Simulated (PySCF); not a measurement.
Molecule: `F[SiH2][SiH3]`, FH5Si2.

Molfile (atoms numbered from 1):
```
FH5Si2
     RDKit          3D

  8  7  0  0  0  0  0  0  0  0999 V2000
    1.8748    0.2089    1.3190 F   0  0  0  0  0  0  0  0  0  0  0  0
    1.2134   -0.0082   -0.1580 Si  0  0  0  0  0  4  0  0  0  0  0  0
   -1.1162    0.1077    0.0536 Si  0  0  0  0  0  4  0  0  0  0  0  0
    1.6506   -1.3397   -0.6728 H   0  0  0  0  0  0  0  0  0  0  0  0
    1.7343    1.0600   -1.0617 H   0  0  0  0  0  0  0  0  0  0  0  0
   -1.5207    1.4450    0.5828 H   0  0  0  0  0  0  0  0  0  0  0  0
   -1.6030   -0.9576    0.9811 H   0  0  0  0  0  0  0  0  0  0  0  0
   -1.7359   -0.0941   -1.2934 H   0  0  0  0  0  0  0  0  0  0  0  0
  1  2  1  0
  2  3  1  0
  2  4  1  0
  2  5  1  0
  3  6  1  0
  3  7  1  0
  3  8  1  0
M  END
```

Spin–spin couplings on one PBE0-D3(BJ)/def2-SVP geometry, PySCF 2.14, gas phase, non-relativistic, equivalent pairs averaged; isotopes 29Si, 1H, 19F; basis pcJ-1.

How do the couplings (Hz) change with the functional? Times are CPU seconds on shared hosts with different chips, so compare them loosely.

## Answers


```
functional  functions  1J(Si2,H4)  1J(Si3,H6)  1J(F1,Si2)  1J(Si2,Si3)  2J(F1,H4)  2J(F1,Si3)  2J(Si3,H4)  core-s
        HF        139      -269.1      -252.1       223.2        172.9       63.8       -45.2       -17.4     8.2
       LDA        139      -193.5      -171.9       465.1         52.8       24.0        -7.6       -15.2     5.7
       PBE        139      -210.4      -189.9       462.4         66.6       31.2       -13.4       -16.5      10
       KT2        139      -240.1      -218.7       439.9         68.4       29.0        -9.4       -17.9      11
     B3LYP        139      -233.7      -212.4       419.7         90.9       38.8       -20.2       -19.7      12
      PBE0        139      -219.3      -198.5       401.2         86.2       38.0       -20.6       -16.1      14
     B97-2        139      -229.6      -209.9       384.4        103.4       34.6       -20.1       -17.4      14
 BHandHLYP        139      -247.2      -225.9       347.5        113.9       49.7       -29.3       -19.8      16
 CAM-B3LYP        139      -230.3      -208.0       392.8         96.3       39.4       -22.0       -19.3      19
```

Hardware used for the timed runs behind this: one thread of Arm Neoverse V1 or Arm Neoverse V2 (where recorded). Some machines were shared with other jobs.
